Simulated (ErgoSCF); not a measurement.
# UPBE with 40 % exact exchange/pcseg-0 run of SiF2 (SMILES F[Si]F), part 2 of 2

ErgoSCF 3.8. Earlier steps stand in the parts before.

### 3 The triplet

mol.xyz

```xyz
3
F2Si
Si     0.004220    -0.007680    -0.744810
F      1.165930    -0.017340     0.380560
F     -1.170150     0.025020     0.364240
```

The basis set pcseg-0 is read from a file made from the Basis Set Exchange's data (not shown).

Command:

```bash
$ ergo -m mol.xyz -e 'set_nthreads(1)' -e 'scf.output_mulliken_pop = 1' -e 'scf.starting_guess_disturbance = 0.02' -e 'spin_polarization = 2' -e 'tmpdir = "."' -e 'scf.convergence_threshold = 1e-06' -e 'basis = "pcseg-0"' -e 'scf.max_number_of_iterations = 80' -e 'run "Combine hf=0.4 pbex=0.6 pbec=1"'
```

What it wrote:

```text
INMA ERGO version 3.8
INMA  output_mulliken_pop := 1
INMA  starting_guess_disturbance := 0.02
INMA  spin_polarization := 2
INMA  convergence_threshold := 1e-06
INMA  basis := pcseg-0
INMA Basis really set to pcseg-0
INMA  max_number_of_iterations := 80
INMA running Combine hf=0.4 pbex=0.6 pbec=1
INDF      This is a DFT calculation of type: Combine
INDF Weighted mixed functional:
INDF               HF exchange:    0.40000
INDF                      PBEC:    1.00000
INDF                      Pbex:    0.60000
INMA Running Combine hf=0.4 pbex=0.6 pbec=1
INSC SCF_general constructor, number of basis functions: 31
INSC Min internuclear distance:      3.05307 a.u.  =      1.61561 Angstrom
INSC Max internuclear distance:      4.41538 a.u.  =      2.33652 Angstrom
INSC Euclidean norm of overlap matrix =          2.98385832735  (acc 1.49e-08)
INSC Euclidean norm of invCholFactor after truncation =          3.64785300385
INSC Beginning of SCF cycle 1
INDF Grid for charge 14: 39 radial points, 9630 total, r=20.489939
INDF Grid for charge 9: 34 radial points, 5924 total, r=14.826495
INDF Generating Turbo grid Radint = 5e-09 AngInt: [ 6 29 ]
INDF Grid pruned from 21478 to 21117 grid points.
INDF Electrons:  32.0553405   0.002:  U-xc energy -17.342142 (serial)
INSC nuclearEnergy, energy_2el, energy = 100.838229, 226.741318, -356.650458
INSC Energy   1 =       -356.65045800807
INSC maxabs FDS-SDF (alpha) is     12.5
INSC maxabs FDS-SDF (beta ) is       11
INDE PURIFICATION CONVERGED after 37 iterations
INDE E(LUMO) - E(HOMO) >=          0.07722992538 =          2.10153333930 eV
INDE E(LUMO) - E(HOMO) <=          0.09258617079 =          2.51939806636 eV
INDE PURIFICATION CONVERGED after 43 iterations
INDE E(LUMO) - E(HOMO) >=          0.01762389197 =          0.47957053386 eV
INDE E(LUMO) - E(HOMO) <=          0.01981427657 =          0.53917393543 eV
INSC <S2>_exact =   2.000, <S2> =          2.00613763431
INSC Beginning of SCF cycle 2
INDF Electrons:  31.9999771  -7e-07:  U-xc energy -26.172782 (serial)
INSC nuclearEnergy, energy_2el, energy = 100.838229, 310.772453, -481.978810
INSC Energy   2 =       -481.97880999782
INSC maxabs FDS-SDF (alpha) is    0.632
INSC maxabs FDS-SDF (beta ) is    0.501
INSC using DIIS to get combined Fock matrix, number of iters used for DIIS:  2
INDE PURIFICATION CONVERGED after 37 iterations
INDE E(LUMO) - E(HOMO) >=          0.04841696565 =          1.31749275947 eV
INDE E(LUMO) - E(HOMO) <=          0.05755170208 =          1.56606160186 eV
INDE PURIFICATION CONVERGED after 30 iterations
INDE E(LUMO) - E(HOMO) >=          0.29683220149 =          8.07721572360 eV
INDE E(LUMO) - E(HOMO) <=          0.39878010829 =         10.85135960564 eV
INSC <S2>_exact =   2.000, <S2> =          2.00849615344
INSC Beginning of SCF cycle 3
INDF Electrons:  31.9999709  -9e-07:  U-xc energy -25.730466 (serial)
INSC nuclearEnergy, energy_2el, energy = 100.838229, 291.468787, -485.541406
INSC Energy   3 =       -485.54140568480  ( diff     -3.562595686982036 )
INSC maxabs FDS-SDF (alpha) is    0.684
INSC maxabs FDS-SDF (beta ) is    0.658
INSC using DIIS to get combined Fock matrix, number of iters used for DIIS:  3
INDE PURIFICATION CONVERGED after 32 iterations
INDE E(LUMO) - E(HOMO) >=          0.14266457996 =          3.88210100759 eV
INDE E(LUMO) - E(HOMO) <=          0.18132942633 =          4.93422508116 eV
INDE PURIFICATION CONVERGED after 31 iterations
INDE E(LUMO) - E(HOMO) >=          0.19464062403 =          5.29644122486 eV
INDE E(LUMO) - E(HOMO) <=          0.24349890783 =          6.62594286324 eV
INSC <S2>_exact =   2.000, <S2> =          2.00675794316
INSC Beginning of SCF cycle 4
INDF Electrons:  31.9999803  -6e-07:  U-xc energy -25.207027 (serial)
INSC nuclearEnergy, energy_2el, energy = 100.838229, 287.120966, -487.778101
INSC Energy   4 =       -487.77810107558  ( diff     -2.236695390783666 )
INSC maxabs FDS-SDF (alpha) is   0.0823
INSC maxabs FDS-SDF (beta ) is   0.0724
INSC using DIIS to get combined Fock matrix, number of iters used for DIIS:  4
INDE PURIFICATION CONVERGED after 31 iterations
INDE E(LUMO) - E(HOMO) >=          0.20926560383 =          5.69440720111 eV
INDE E(LUMO) - E(HOMO) <=          0.28229435967 =          7.68162089275 eV
INDE PURIFICATION CONVERGED after 32 iterations
INDE E(LUMO) - E(HOMO) >=          0.19725894054 =          5.36768924706 eV
INDE E(LUMO) - E(HOMO) <=          0.23657002528 =          6.43739836280 eV
INSC <S2>_exact =   2.000, <S2> =          2.00169616108
INSC Beginning of SCF cycle 5
INDF Electrons:  31.9999798  -6e-07:  U-xc energy -25.390840 (serial)
INSC nuclearEnergy, energy_2el, energy = 100.838229, 290.721753, -487.881236
INSC Energy   5 =       -487.88123622170  ( diff     -0.103135146117438 )
INSC maxabs FDS-SDF (alpha) is   0.0466
INSC maxabs FDS-SDF (beta ) is    0.035
INSC using DIIS to get combined Fock matrix, number of iters used for DIIS:  5
INDE PURIFICATION CONVERGED after 30 iterations
INDE E(LUMO) - E(HOMO) >=          0.21895187000 =          5.95798393227 eV
INDE E(LUMO) - E(HOMO) <=          0.28790589705 =          7.83431860470 eV
INDE PURIFICATION CONVERGED after 30 iterations
INDE E(LUMO) - E(HOMO) >=          0.23960149253 =          6.51988878950 eV
INDE E(LUMO) - E(HOMO) <=          0.27287669448 =          7.42535316639 eV
INSC <S2>_exact =   2.000, <S2> =          2.00114432749
INSC Beginning of SCF cycle 6
INDF Electrons:  31.9999800  -6e-07:  U-xc energy -25.364904 (serial)
INSC nuclearEnergy, energy_2el, energy = 100.838229, 290.396810, -487.886981
INSC Energy   6 =       -487.88698110856  ( diff     -0.005744886859929 )
INSC maxabs FDS-SDF (alpha) is   0.0132
INSC maxabs FDS-SDF (beta ) is   0.0127
INSC using DIIS to get combined Fock matrix, number of iters used for DIIS:  6
INDE PURIFICATION CONVERGED after 30 iterations
INDE E(LUMO) - E(HOMO) >=          0.22103065207 =          6.01455047434 eV
INDE E(LUMO) - E(HOMO) <=          0.24004772335 =          6.53203134890 eV
INDE PURIFICATION CONVERGED after 30 iterations
INDE E(LUMO) - E(HOMO) >=          0.24092064309 =          6.55578470523 eV
INDE E(LUMO) - E(HOMO) <=          0.28831219107 =          7.84537442825 eV
INSC <S2>_exact =   2.000, <S2> =          2.00117350277
INSC Beginning of SCF cycle 7
INDF Electrons:  31.9999802  -6e-07:  U-xc energy -25.347923 (serial)
INSC nuclearEnergy, energy_2el, energy = 100.838229, 290.271733, -487.887681
INSC Energy   7 =       -487.88768115487  ( diff     -0.000700046316183 )
INSC maxabs FDS-SDF (alpha) is  0.00894
INSC maxabs FDS-SDF (beta ) is  0.00929
INSC using DIIS to get combined Fock matrix, number of iters used for DIIS:  7
INDE PURIFICATION CONVERGED after 30 iterations
INDE E(LUMO) - E(HOMO) >=          0.22165212038 =          6.03146148871 eV
INDE E(LUMO) - E(HOMO) <=          0.23648699508 =          6.43513899615 eV
INDE PURIFICATION CONVERGED after 30 iterations
INDE E(LUMO) - E(HOMO) >=          0.24555086345 =          6.68177942044 eV
INDE E(LUMO) - E(HOMO) <=          0.26605796859 =          7.23980618173 eV
INSC <S2>_exact =   2.000, <S2> =          2.00129416025
INSC Beginning of SCF cycle 8
INDF Electrons:  31.9999801  -6e-07:  U-xc energy -25.356161 (serial)
INSC nuclearEnergy, energy_2el, energy = 100.838229, 290.365636, -487.887967
INSC Energy   8 =       -487.88796707983  ( diff     -0.000285924958916 )
INSC maxabs FDS-SDF (alpha) is 0.000587
INSC maxabs FDS-SDF (beta ) is  0.00142
INSC using DIIS to get combined Fock matrix, number of iters used for DIIS:  8
INDE PURIFICATION CONVERGED after 30 iterations
INDE E(LUMO) - E(HOMO) >=          0.22145808642 =          6.02618155559 eV
INDE E(LUMO) - E(HOMO) <=          0.24313462135 =          6.61603012307 eV
INDE PURIFICATION CONVERGED after 30 iterations
INDE E(LUMO) - E(HOMO) >=          0.24584521098 =          6.68978902476 eV
INDE E(LUMO) - E(HOMO) <=          0.26664279842 =          7.25572021219 eV
INSC <S2>_exact =   2.000, <S2> =          2.00137078553
INSC Beginning of SCF cycle 9
INDF Electrons:  31.9999801  -6e-07:  U-xc energy -25.356556 (serial)
INSC nuclearEnergy, energy_2el, energy = 100.838229, 290.364569, -487.887992
INSC Energy   9 =       -487.88799150385  ( diff     -0.000024424015010 )
INSC maxabs FDS-SDF (alpha) is 0.000125
INSC maxabs FDS-SDF (beta ) is 0.000219
INSC using DIIS to get combined Fock matrix, number of iters used for DIIS:  9
INDE PURIFICATION CONVERGED after 30 iterations
INDE E(LUMO) - E(HOMO) >=          0.22152229926 =          6.02792887614 eV
INDE E(LUMO) - E(HOMO) <=          0.24327333673 =          6.61980476065 eV
INDE PURIFICATION CONVERGED after 30 iterations
INDE E(LUMO) - E(HOMO) >=          0.24608475697 =          6.69630740317 eV
INDE E(LUMO) - E(HOMO) <=          0.26672199320 =          7.25787521194 eV
INSC <S2>_exact =   2.000, <S2> =          2.00138431662
INSC Beginning of SCF cycle 10
INDF Electrons:  31.9999801  -6e-07:  U-xc energy -25.356665 (serial)
INSC nuclearEnergy, energy_2el, energy = 100.838229, 290.365082, -487.887993
INSC Energy  10 =       -487.88799284358  ( diff     -0.000001339729579 )
INSC maxabs FDS-SDF (alpha) is 4.46e-05
INSC maxabs FDS-SDF (beta ) is 0.000101
INSC using DIIS to get combined Fock matrix, number of iters used for DIIS: 10
INDE PURIFICATION CONVERGED after 30 iterations
INDE E(LUMO) - E(HOMO) >=          0.22150617240 =          6.02749004176 eV
INDE E(LUMO) - E(HOMO) <=          0.24323145884 =          6.61866520544 eV
INDE PURIFICATION CONVERGED after 30 iterations
INDE E(LUMO) - E(HOMO) >=          0.24597335277 =          6.69327594045 eV
INDE E(LUMO) - E(HOMO) <=          0.26664683814 =          7.25583013860 eV
INSC <S2>_exact =   2.000, <S2> =          2.00138703106
INSC Beginning of SCF cycle 11
INDF Electrons:  31.9999801  -6e-07:  U-xc energy -25.356587 (serial)
INSC nuclearEnergy, energy_2el, energy = 100.838229, 290.364405, -487.887993
INSC Energy  11 =       -487.88799300632  ( diff     -0.000000162746346 )
INSC maxabs FDS-SDF (alpha) is 1.24e-05
INSC maxabs FDS-SDF (beta ) is 1.23e-05
INSC using DIIS to get combined Fock matrix, number of iters used for DIIS: 10
INDE PURIFICATION CONVERGED after 30 iterations
INDE E(LUMO) - E(HOMO) >=          0.22150887026 =          6.02756345446 eV
INDE E(LUMO) - E(HOMO) <=          0.24324903254 =          6.61914341011 eV
INDE PURIFICATION CONVERGED after 30 iterations
INDE E(LUMO) - E(HOMO) >=          0.24600055986 =          6.69401628308 eV
INDE E(LUMO) - E(HOMO) <=          0.26666291477 =          7.25626760604 eV
INSC <S2>_exact =   2.000, <S2> =          2.00138690870
INSC Beginning of SCF cycle 12
INDF Electrons:  31.9999801  -6e-07:  U-xc energy -25.356604 (serial)
INSC nuclearEnergy, energy_2el, energy = 100.838229, 290.364554, -487.887993
INSC Energy  12 =       -487.88799300929  ( diff     -0.000000002969500 )
INSC maxabs FDS-SDF (alpha) is 2.39e-06
INSC maxabs FDS-SDF (beta ) is 1.82e-06
INSC using DIIS to get combined Fock matrix, number of iters used for DIIS: 10
INDE PURIFICATION CONVERGED after 30 iterations
INDE E(LUMO) - E(HOMO) >=          0.22150916726 =          6.02757153617 eV
INDE E(LUMO) - E(HOMO) <=          0.24324863458 =          6.61913258106 eV
INDE PURIFICATION CONVERGED after 30 iterations
INDE E(LUMO) - E(HOMO) >=          0.24600003961 =          6.69400212647 eV
INDE E(LUMO) - E(HOMO) <=          0.26666393691 =          7.25629541974 eV
INSC <S2>_exact =   2.000, <S2> =          2.00138682378
INSC Beginning of SCF cycle 13
INDF Electrons:  31.9999801  -6e-07:  U-xc energy -25.356603 (serial)
INSC nuclearEnergy, energy_2el, energy = 100.838229, 290.364552, -487.887993
INSC Energy  13 =       -487.88799300945  ( diff     -0.000000000157570 )
INSC maxabs FDS-SDF (alpha) is 1.07e-06
INSC maxabs FDS-SDF (beta ) is 6.08e-07
RESC CONVERGED after  13 iterations.
RESC FINAL ENERGY:       -487.88799300945
RESC FINAL <S2> =          2.00138682378
TISC Main SCF loop took      5.23 usr cpu s       0.19 sys cpu s       6.21 wall s
INSC SCF: dipole_moment_x [atomic units] =       0.00702553
INSC SCF: dipole_moment_y [atomic units] =      -0.01418208
INSC SCF: dipole_moment_z [atomic units] =      -1.37833424
INSC Sum of Mulliken charges (electrons):      32.0000000
INSC Mulliken charge of atom 0 =       1.0179795
INSC Mulliken charge of atom 1 =      -0.5088276
INSC Mulliken charge of atom 2 =      -0.5091519
INSC Sum of Mulliken atomic charges:       0.0000000
INSC Mulliken spin density of atom 0 =       1.6946028
INSC Mulliken spin density of atom 1 =       0.1529407
INSC Mulliken spin density of atom 2 =       0.1524565
INSC Sum of Mulliken atomic spin densities:       2.0000000
```

Run time: 8.2 s. Hardware: 1 thread of Intel Xeon at 2.50GHz (Skylake/Cascade Lake), shared host; peak memory 0.27 GiB.

### 4 What came out

What follows sums up all 2 parts.

At UPBE with 40 % exact exchange/pcseg-0:

| quantity | value |
| --- | --- |
| singlet: total energy | -488.01613 Eh |
| singlet: dipole moment | 1.96 D |
| triplet: total energy | -487.88799 Eh |
| triplet: dipole moment | 3.50 D |
| triplet: ⟨S²⟩ | 2.001 |
| vertical energy of the triplet above the singlet | 3.487 eV |

**Reading.** At this shape the triplet lies 3.49 eV (80 kcal/mol) above the singlet. Mulliken charges (singlet) run from -0.54 on F2 to +1.08 on Si1; they depend strongly on the basis. Mulliken charges (triplet) run from -0.51 on F3 to +1.02 on Si1; they depend strongly on the basis.
